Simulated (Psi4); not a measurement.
**HF/6-31G(d) (spherical functions, sweep point 5) run of CH3N (SMILES C=N)**

What is the vertical ionisation energy of CH3N at HF/6-31G* (spherical functions, sweep point 5)? 

Program for the calculation: Psi4 1.11.

4 further runs of the same task are left out: 4 set aside as unsound or not needed.

## 1. Starting point

The species is CH3N (5 atoms), meant as a singlet with charge 0. As SMILES, `C=N`. The coordinates come from a PBE0-D4/def2-TZVP relaxation.

Bond lengths: C1–N2 1.261 Å, C1–H3 1.096 Å, C1–H4 1.092 Å, N2–H5 1.021 Å. Angles: C1–N2–H5 111.0°, N2–C1–H3 124.9°, N2–C1–H4 118.8°, H3–C1–H4 116.3°.

## 2. The energy at HF/6-31G(d) (spherical functions, sweep point 5)

The input, calc.in:

```
memory 1600 mb

molecule mol {
  0 1
  C     -0.037200    -0.386500     0.038000
  N      0.623200     0.654300    -0.225900
  H     -1.090200    -0.400600     0.342700
  H      0.457500    -1.356900    -0.036200
  H      0.046700     1.489800    -0.118600
  symmetry c1
}

set globals {
  puream true
  scf_type pk
  d_convergence 1e-06
  e_convergence 1e-06
}

result, w = energy("scf/6-31G*", return_wfn=True)
```

The run is started by

```
psi4 -i calc.in -o calc.out -n 1
```

calc.out:

```text
Psi4 1.11 release

   => Loading Basis Set <=

    Name: 6-31G*
    Role: ORBITAL
    Keyword: BASIS

         ---------------------------------------------------------
                                   SCF
                              RHF Reference
                        1 Threads,   1525 MiB Core
         ---------------------------------------------------------

  ==> Geometry <==

    Molecular point group: c1
    Full point group: C1

    Geometry (in Angstrom), charge = 0, multiplicity = 1:

       Center              X                  Y                   Z               Mass
    ------------   -----------------  -----------------  -----------------  -----------------
         C           -0.302120580944    -0.533069836640     0.124745554398    12.000000000000
         N            0.358279419056     0.507730163360    -0.139154445602    14.003074004430
         H           -1.355120580944    -0.547169836640     0.429445554398     1.007825032230
         H            0.192579419056    -1.503469836640     0.050545554398     1.007825032230
         H           -0.218220580944     1.343230163360    -0.031854445602     1.007825032230

  Running in c1 symmetry.

  Rotational constants: A =      6.61258  B =      1.17516  C =      0.99783 [cm^-1]
  Rotational constants: A = 198240.15070  B =  35230.37223  C =  29914.15881 [MHz]
  Nuclear repulsion =   33.051917185351492

  Charge       = 0
  Multiplicity = 1
  Electrons    = 16
  Nalpha       = 8
  Nbeta        = 8

  ==> Algorithm <==

  SCF Algorithm Type is PK.
  DIIS enabled.
  MOM disabled.
  Fractional occupation disabled.
  Guess Type is SAD.
  Energy threshold   = 1.00e-06
  Density threshold  = 1.00e-06
  Integral threshold = 1.00e-12

  ==> Primary Basis <==

  Basis Set: 6-31G*
    Blend: 6-31G*
    Number of shells: 18
    Number of basis functions: 34
    Number of Cartesian functions: 36
    Spherical Harmonics?: true
    Max angular momentum: 2

  ==> Integral Setup <==

  Using in-core PK algorithm.
   Calculation information:
      Number of atoms:                   5
      Number of AO shells:              18
      Number of primitives:             42
      Number of atomic orbitals:        36
      Number of basis functions:        34

      Integral cutoff                 1.00e-12
      Number of threads:                 1

  Performing in-core PK
  Using 354620 doubles for integral storage.
  We computed 14706 shell quartets total.
  Whereas there are 14706 unique shell quartets.

  ==> DiskJK: Disk-Based J/K Matrices <==

    J tasked:                  Yes
    K tasked:                  Yes
    wK tasked:                  No
    Memory [MiB]:             1144
    Schwarz Cutoff:          1E-12

  Minimum eigenvalue in the overlap matrix is 1.0171372821E-02.
  Reciprocal condition number of the overlap matrix is 2.4295307511E-03.
    Using symmetric orthogonalization.

  ==> Pre-Iterations <==

  SCF Guess: Superposition of Atomic Densities via on-the-fly atomic UHF (no occupation information).

   -------------------------
    Irrep   Nso     Nmo
   -------------------------
     A         34      34
   -------------------------
    Total      34      34
   -------------------------

  ==> Iterations <==

                        Total Energy        Delta E     RMS |[F,P]|

   @RHF iter SAD:   -93.33809330054001   -9.33381e+01   0.00000e+00
   @RHF iter   1:   -93.96941828169011   -6.31325e-01   9.69028e-03 ADIIS/DIIS
   @RHF iter   2:   -94.00942918469354   -4.00109e-02   5.97991e-03 ADIIS/DIIS
   @RHF iter   3:   -94.02655251380520   -1.71233e-02   9.08658e-04 ADIIS/DIIS
   @RHF iter   4:   -94.02723607909508   -6.83565e-04   2.90815e-04 ADIIS/DIIS
   @RHF iter   5:   -94.02730600797047   -6.99289e-05   8.66667e-05 DIIS
   @RHF iter   6:   -94.02731841911803   -1.24111e-05   3.45685e-05 DIIS
   @RHF iter   7:   -94.02732019504843   -1.77593e-06   8.10925e-06 DIIS
   @RHF iter   8:   -94.02732029447191   -9.94235e-08   1.00683e-06 DIIS
   @RHF iter   9:   -94.02732029627259   -1.80069e-09   2.19348e-07 DIIS
  Energy and wave function converged.

  ==> Post-Iterations <==

    Orbital Energies [Eh]
    ---------------------

    Doubly Occupied:

       1A    -15.564382     2A    -11.279937     3A     -1.210419
       4A     -0.840285     5A     -0.683159     6A     -0.601486
       7A     -0.448019     8A     -0.424483

    Virtual:

       9A      0.166223    10A      0.239691    11A      0.279570
      12A      0.340208    13A      0.465172    14A      0.768136
      15A      0.808915    16A      0.845431    17A      0.881390
      18A      1.024398    19A      1.035160    20A      1.088293
      21A      1.168513    22A      1.228131    23A      1.260858
      24A      1.561493    25A      1.765316    26A      1.792536
      27A      2.113496    28A      2.168326    29A      2.239864
      30A      2.565544    31A      2.690633    32A      2.799447
      33A      2.968210    34A      3.131632

    Final Occupation by Irrep:
              A
    DOCC [     8 ]
    NA   [     8 ]
    NB   [     8 ]

  @RHF Final Energy:   -94.02732029627259

   => Energetics <=

    Nuclear Repulsion Energy =             33.0519171853514919
    One-Electron Energy =                -192.0541375498360139
    Two-Electron Energy =                  64.9749000682119231
    Total Energy =                        -94.0273202962725918

Computation Completed

Properties will be evaluated at   0.000000,   0.000000,   0.000000 [a0]

Properties computed using the SCF density matrix

 Multipole Moments:

 ------------------------------------------------------------------------------------
     Multipole            Electronic (a.u.)      Nuclear  (a.u.)        Total (a.u.)
 ------------------------------------------------------------------------------------

 L = 1.  Multiply by 2.5417464519 to convert [e a0] to [Debye]
 Dipole X            :          0.4666669           -1.2954626           -0.8287957
 Dipole Y            :          0.4742413           -0.6646495           -0.1904082
 Dipole Z            :         -0.1680573            0.4205186            0.2524613
 Magnitude           :                                                    0.8870706

 ------------------------------------------------------------------------------------

	total time  =          0 seconds =       0.00 minutes

    Psi4 run time: 0:00:00.38
```

It took 1 s on 1 thread of AMD EPYC 9R45 (Zen 5), shared host; peak memory 0.19 GiB.

## 3. The doublet cation

The input, input.inp:

```
memory 1600 MB

molecule {
  1 2
  C     -0.037200    -0.386500     0.038000
  N      0.623200     0.654300    -0.225900
  H     -1.090200    -0.400600     0.342700
  H      0.457500    -1.356900    -0.036200
  H      0.046700     1.489800    -0.118600
  units angstrom
  symmetry c1
}

set globals {
  basis 6-31G*
  reference uhf
  puream true
  scf_type pk
  d_convergence 1e-06
  e_convergence 1e-06
  maxiter 150
}

e, wfn = energy('hf', return_wfn=True)
```

The run is started by

```
psi4 -n 1 input.inp input.out
```

input.out:

```text
Psi4 1.11 release

   => Loading Basis Set <=

    Name: 6-31G*
    Role: ORBITAL
    Keyword: BASIS

         ---------------------------------------------------------
                                   SCF
                              UHF Reference
                        1 Threads,   1525 MiB Core
         ---------------------------------------------------------

  ==> Geometry <==

    Molecular point group: c1
    Full point group: C1

    Geometry (in Angstrom), charge = 1, multiplicity = 2:

       Center              X                  Y                   Z               Mass
    ------------   -----------------  -----------------  -----------------  -----------------
         C           -0.302120580944    -0.533069836640     0.124745554398    12.000000000000
         N            0.358279419056     0.507730163360    -0.139154445602    14.003074004430
         H           -1.355120580944    -0.547169836640     0.429445554398     1.007825032230
         H            0.192579419056    -1.503469836640     0.050545554398     1.007825032230
         H           -0.218220580944     1.343230163360    -0.031854445602     1.007825032230

  Running in c1 symmetry.

  Rotational constants: A =      6.61258  B =      1.17516  C =      0.99783 [cm^-1]
  Rotational constants: A = 198240.15070  B =  35230.37223  C =  29914.15881 [MHz]
  Nuclear repulsion =   33.051917185351492

  Charge       = 1
  Multiplicity = 2
  Electrons    = 15
  Nalpha       = 8
  Nbeta        = 7

  ==> Algorithm <==

  SCF Algorithm Type is PK.
  DIIS enabled.
  MOM disabled.
  Fractional occupation disabled.
  Guess Type is SAD.
  Energy threshold   = 1.00e-06
  Density threshold  = 1.00e-06
  Integral threshold = 1.00e-12

  ==> Primary Basis <==

  Basis Set: 6-31G*
    Blend: 6-31G*
    Number of shells: 18
    Number of basis functions: 34
    Number of Cartesian functions: 36
    Spherical Harmonics?: true
    Max angular momentum: 2

  ==> Integral Setup <==

  Using in-core PK algorithm.
   Calculation information:
      Number of atoms:                   5
      Number of AO shells:              18
      Number of primitives:             42
      Number of atomic orbitals:        36
      Number of basis functions:        34

      Integral cutoff                 1.00e-12
      Number of threads:                 1

  Performing in-core PK
  Using 354620 doubles for integral storage.
  We computed 14706 shell quartets total.
  Whereas there are 14706 unique shell quartets.

  ==> DiskJK: Disk-Based J/K Matrices <==

    J tasked:                  Yes
    K tasked:                  Yes
    wK tasked:                  No
    Memory [MiB]:             1144
    Schwarz Cutoff:          1E-12

  Minimum eigenvalue in the overlap matrix is 1.0171372821E-02.
  Reciprocal condition number of the overlap matrix is 2.4295307511E-03.
    Using symmetric orthogonalization.

  ==> Pre-Iterations <==

  SCF Guess: Superposition of Atomic Densities via on-the-fly atomic UHF (no occupation information).

   -------------------------
    Irrep   Nso     Nmo
   -------------------------
     A         34      34
   -------------------------
    Total      34      34
   -------------------------

  ==> Iterations <==

                        Total Energy        Delta E     RMS |[F,P]|

   @UHF iter SAD:   -93.33809330054001   -9.33381e+01   0.00000e+00
   @UHF iter   1:   -93.61185880927648   -2.73766e-01   6.94889e-03 ADIIS/DIIS
   @UHF iter   2:   -93.65958542564982   -4.77266e-02   3.86678e-03 ADIIS/DIIS
   @UHF iter   3:   -93.67298349828368   -1.33981e-02   1.91479e-03 ADIIS/DIIS
   @UHF iter   4:   -93.68066949214059   -7.68599e-03   1.04936e-03 ADIIS/DIIS
   @UHF iter   5:   -93.68463240339292   -3.96291e-03   5.81132e-04 ADIIS/DIIS
   @UHF iter   6:   -93.68590986164287   -1.27746e-03   3.79240e-04 ADIIS/DIIS
   @UHF iter   7:   -93.68660562003727   -6.95758e-04   2.86230e-04 ADIIS/DIIS
   @UHF iter   8:   -93.68717798268401   -5.72363e-04   2.03855e-04 ADIIS/DIIS
   @UHF iter   9:   -93.68759551212527   -4.17529e-04   1.04214e-04 ADIIS/DIIS
   @UHF iter  10:   -93.68767675908293   -8.12470e-05   2.90686e-05 DIIS
   @UHF iter  11:   -93.68768094108052   -4.18200e-06   9.29908e-06 DIIS
   @UHF iter  12:   -93.68768121507348   -2.73993e-07   3.20850e-06 DIIS
   @UHF iter  13:   -93.68768123659586   -2.15224e-08   1.83980e-06 DIIS
   @UHF iter  14:   -93.68768125146396   -1.48681e-08   5.32829e-07 DIIS
  Energy and wave function converged.

  ==> Post-Iterations <==

   @Spin Contamination Metric:   1.286705415E-01
   @S^2 Expected:                7.500000000E-01
   @S^2 Observed:                8.786705415E-01
   @S   Expected:                5.000000000E-01
   @S   Observed:                5.000000000E-01

    Orbital Energies [Eh]
    ---------------------

    Alpha Occupied:

       1A    -15.999179     2A    -11.603622     3A     -1.617958
       4A     -1.181702     5A     -1.056582     6A     -0.983398
       7A     -0.866911     8A     -0.837331

    Alpha Virtual:

       9A     -0.143286    10A     -0.033558    11A      0.036656
      12A      0.082875    13A      0.181168    14A      0.471332
      15A      0.499529    16A      0.519935    17A      0.593403
      18A      0.649438    19A      0.656246    20A      0.779035
      21A      0.851440    22A      0.895449    23A      0.922576
      24A      1.216041    25A      1.405150    26A      1.425229
      27A      1.715679    28A      1.792997    29A      1.902453
      30A      2.207145    31A      2.326141    32A      2.434534
      33A      2.597970    34A      2.745307

    Beta Occupied:

       1A    -15.950790     2A    -11.613223     3A     -1.526919
       4A     -1.147033     5A     -0.994493     6A     -0.887785
       7A     -0.777132

    Beta Virtual:

       8A     -0.262618     9A     -0.141589    10A     -0.017403
      11A      0.038641    12A      0.094420    13A      0.198584
      14A      0.463190    15A      0.510458    16A      0.560436
      17A      0.599014    18A      0.722656    19A      0.730456
      20A      0.802827    21A      0.880657    22A      0.915510
      23A      0.959244    24A      1.249584    25A      1.419125
      26A      1.459266    27A      1.794015    28A      1.835745
      29A      1.903184    30A      2.231721    31A      2.358574
      32A      2.458027    33A      2.630075    34A      2.783681

    Final Occupation by Irrep:
              A
    DOCC [     7 ]
    SOCC [     1 ]
    NA   [     8 ]
    NB   [     7 ]

  @UHF Final Energy:   -93.68768125146396

   => Energetics <=

    Nuclear Repulsion Energy =             33.0519171853514919
    One-Electron Energy =                -186.4351276750123247
    Two-Electron Energy =                  59.6955292381968690
    Total Energy =                        -93.6876812514639568

  UHF NO Occupations:
  HONO-2 :    6  A 1.9973577
  HONO-1 :    7  A 1.9388508
  HONO-0 :    8  A 1.0000000
  LUNO+0 :    9  A 0.0611492
  LUNO+1 :   10  A 0.0026423
  LUNO+2 :   11  A 0.0012773
  LUNO+3 :   12  A 0.0006379

Computation Completed

Properties will be evaluated at   0.000000,   0.000000,   0.000000 [a0]

Properties computed using the SCF density matrix

 Multipole Moments:

 ------------------------------------------------------------------------------------
     Multipole            Electronic (a.u.)      Nuclear  (a.u.)        Total (a.u.)
 ------------------------------------------------------------------------------------

 L = 1.  Multiply by 2.5417464519 to convert [e a0] to [Debye]
 Dipole X            :          0.7146701           -1.2954626           -0.5807925
 Dipole Y            :          0.6504928           -0.6646495           -0.0141568
 Dipole Z            :         -0.2520253            0.4205186            0.1684933
 Magnitude           :                                                    0.6049053

 ------------------------------------------------------------------------------------

	total time  =          0 seconds =       0.00 minutes

    Psi4 run time: 0:00:00.42
```

Wall time 1.1 s (1 thread of AMD EPYC 9R45 (Zen 5), shared host); peak memory 0.19 GiB.

## 4. Summary of results

Level: HF/6-31G* (spherical functions, sweep point 5).

| quantity | value |
| --- | --- |
| singlet CH3N: total energy | -94.02732 Eh |
| singlet CH3N: dipole moment | 2.25 D |
| singlet CH3N: HOMO energy | -11.55 eV |
| singlet CH3N: LUMO energy | 4.52 eV |
| singlet CH3N: HOMO–LUMO gap | 16.07 eV |
| doublet cation: total energy | -93.68768 Eh |
| doublet cation: HOMO energy (highest over α and β) | -21.15 eV |
| doublet cation: LUMO energy (lowest over α and β) | -7.15 eV |
| doublet cation: ⟨S²⟩ | 0.879 |
| vertical ionisation energy (to the doublet cation) | 9.242 eV |

What this shows: The vertical ionisation energy comes to 9.24 eV (213 kcal/mol). −ε(HOMO) before ionisation, 11.55 eV, is 2.31 eV above this ionisation energy. ⟨S²⟩ (doublet cation) is 0.88 where a pure doublet has 0.75: the reference is spin-contaminated.
